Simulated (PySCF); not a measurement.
# SiS (SMILES [Si-]#[S+]): B2PLYP/STO-3G

Aim: the energy change on altering one bond length of SiS at B2PLYP/STO-3G, from 2 runs. Input form: a Python script.

The results are computed with PySCF 2.14.0.

20 further runs of the same task are left out: 7 that didn't finish, 13 set aside as unsound or not needed.

## (1) The structure to begin with

The species is SiS (2 atoms), meant as a singlet with charge 0. As SMILES, `[Si-]#[S+]`. The bond length is the measured one.

Bond lengths: Si1–S2 1.929 Å.

## (2) A single-point energy at B2PLYP/STO-3G

Contents of job.py:

```python
from pyscf import gto, dft, mp

molecule = gto.M(
    atom='''
Si     0.000000     0.000000     0.000000
S      0.000000     0.000000     3.645888
''',
    basis='sto-3g',
    verbose=3,
    spin=0,
    unit='bohr',
    max_memory=1860,
)

myscf = dft.RKS(molecule)
myscf.xc = '0.53*HF + 0.47*B88, 0.73*LYP'
myscf.conv_tol = 1e-10
myscf.grids.level = 5
myscf.kernel()
if not myscf.converged:
    myscf = myscf.newton().run(myscf.mo_coeff, myscf.mo_occ)

pt = mp.MP2(myscf, frozen=10).run()
energy = myscf.e_tot + 0.27 * pt.e_corr
print('PT2 part  %.8f' % (0.27 * pt.e_corr))
print(f'total energy: {energy:.8f} hartree')
```

Started as:

```console
$ OMP_NUM_THREADS=1 python job.py
```

Output:

```text
converged SCF energy = -679.566545280772
E(RMP2) = -679.709803266011  E_corr = -0.143257985238899
E(SCS-RMP2) = -679.70588855237  E_corr = -0.139343271597962
PT2 part  -0.03867966
total energy: -679.60522494 hartree
```

Wall time 1.6 s (1 thread of Arm Neoverse V2, shared host); peak memory 0.17 GiB.

## (3) The distorted shape, same level

Contents of calc.py:

```python
from pyscf import gto, dft, mp

system = gto.M(
    atom='''
Si       0.000000       0.000000      -0.964679
S        0.000000       0.000000       1.929321
''',
    spin=0,
    charge=0,
    basis='sto-3g',
    verbose=3,
    max_memory=1860,
)

ks = dft.RKS(system, xc='0.53*HF + 0.47*B88, 0.73*LYP')
ks.conv_tol = 1e-10
ks.grids.level = 5
ks.kernel()
if not ks.converged:
    ks = ks.newton().run(ks.mo_coeff, ks.mo_occ)

pt = mp.MP2(ks, frozen=10).run()
e_tot = ks.e_tot + 0.27 * pt.e_corr
print('PT2 part  %.8f' % (0.27 * pt.e_corr))
print('E(%s) = %.9f' % ('B2PLYP', e_tot))
```

Started as:

```console
$ OMP_NUM_THREADS=1 python calc.py
```

Output:

```text
converged SCF energy = -679.301552037517
E(RMP2) = -679.5581224716  E_corr = -0.256570434082928
E(SCS-RMP2) = -679.547549372665  E_corr = -0.245997335147716
PT2 part  -0.06927402
E(B2PLYP) = -679.370826055
```

Run time: 2.3 s. Hardware: 1 thread of Arm Neoverse V2, shared host; peak memory 0.17 GiB.

## (4) Outcome

Level: B2PLYP/STO-3G, 10 core orbitals frozen.

| quantity | value |
| --- | --- |
| first shape: total energy | -679.60522 Eh |
| first shape: dipole moment (SCF part) | 1.50 D |
| first shape: HOMO energy (SCF part's orbitals) | -4.80 eV |
| first shape: LUMO energy (SCF part's orbitals) | 4.14 eV |
| first shape: HOMO–LUMO gap (SCF part's orbitals) | 8.93 eV |
| distorted shape: total energy | -679.37083 Eh |
| distorted shape: dipole moment (SCF part) | 4.16 D |
| distorted shape: HOMO energy (SCF part's orbitals) | -1.57 eV |
| distorted shape: LUMO energy (SCF part's orbitals) | 2.27 eV |
| distorted shape: HOMO–LUMO gap (SCF part's orbitals) | 3.84 eV |
| energy change with the Si1–S2 bond stretched from 1.929 to 2.894 Å | 6.378 eV |

In words: With the Si1–S2 bond stretched from 1.929 to 2.894 Å the energy rises by 6.38 eV (147 kcal/mol). The first shape isn't relaxed at this level, so the change isn't measured from a minimum. A restricted reference can't describe the breaking bond well at this length. The minimal basis adds a large error of its own.
